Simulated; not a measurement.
Input (CCSD(T)/aug-cc-pV(D+d)Z): A basis named .json is the Basis Set Exchange file of that set.

Input:
```yaml
crystal:
  periodic: [false, false, false]
  atoms:
    - {symbol: P, position_ang: [0.00000000, 0.00000000, 0.00000000]}
    - {symbol: H, position_ang: [0.01153407, 1.31627200, -0.47059855]}
    - {symbol: H, position_ang: [1.13540986, -0.67067869, -0.46389931]}
    - {symbol: H, position_ang: [-1.14728752, -0.65050087, -0.46340908]}
    - {symbol: H, position_ang: [0.00034359, 0.00490756, 1.39790694]}
basis:
  gaussian:
    orbitals: aug-cc-pV_D+d_Z.json
total_charge: 1
magnetization: {spin_polarized: false}
correlation: {method: ccsd_t, electrons: outside_noble_gas}
output: {forces: true}
```

Output:

```
Functional definition: HF
integrals: 0.04 GiB planned
657 factors; integrals over basis functions are off by at most 8.4e-4 eV
mean field: 0.12 GiB planned
mean field evaluation 1: about -9326.9468 eV, gradient 1.3e1 eV
mean field evaluation 2: about -9326.9467 eV, gradient 1.3e1 eV
mean field evaluation 4: about -9327.9168 eV, gradient 1.2e0 eV
mean field evaluation 8: about -9327.9275 eV, gradient 1.3e-4 eV
mean field evaluation 16: about -9327.9275 eV, gradient 2.1e-6 eV
mean field -9327.92751744 eV, -342.7950135694 hartree, gradient 2.1e-6 eV, S^2 0.000000; 0 other end points of the search recorded, 0 dependent functions left out
5 core orbitals not correlated
reference -9327.92751744 eV, -342.7950135694 hartree; 4, 4 occupied and 59, 59 virtual orbitals, 657 factors
densities: 0.18 GiB planned
second order -3.58860399 eV of doubles, -0.00000000 eV of singles
coupled cluster: 0.14 GiB planned
cycle   1  -4.20617881 eV  change   -6.2e-1 eV  update   5.4e-2
cycle   2  -4.42012161 eV  change   -2.1e-1 eV  update   1.8e-2
cycle   3  -4.42541563 eV  change   -5.3e-3 eV  update   3.9e-3
cycle   4  -4.42444296 eV  change    9.7e-4 eV  update   1.1e-3
cycle   5  -4.42421780 eV  change    2.3e-4 eV  update   3.0e-4
cycle   6  -4.42417404 eV  change    4.4e-5 eV  update   6.1e-5
cycle   7  -4.42417436 eV  change   -3.2e-7 eV  update   1.3e-5
cycle   8  -4.42417509 eV  change   -7.3e-7 eV  update   2.9e-6
perturbative correction -0.09665402 eV, -0.0035519697 hartree
the calculation of the forces begins
Total energy: -9332.44834654 eV, -342.9611509748 hartree
Atom 0 at     0.000000     0.000000     0.000000 Å, force     0.000000     0.000000    -0.000000 eV/Å
Atom 1 at     0.011534     1.316272    -0.470599 Å, force     0.001490     0.170066    -0.060803 eV/Å
Atom 2 at     1.135410    -0.670679    -0.463899 Å, force     0.146698    -0.086653    -0.059937 eV/Å
Atom 3 at    -1.147288    -0.650501    -0.463409 Å, force    -0.148233    -0.084047    -0.059873 eV/Å
Atom 4 at     0.000344     0.004908     1.397907 Å, force     0.000044     0.000634     0.180613 eV/Å
Dipole moment:     0.000000     0.000000    -0.000000 e Å
```
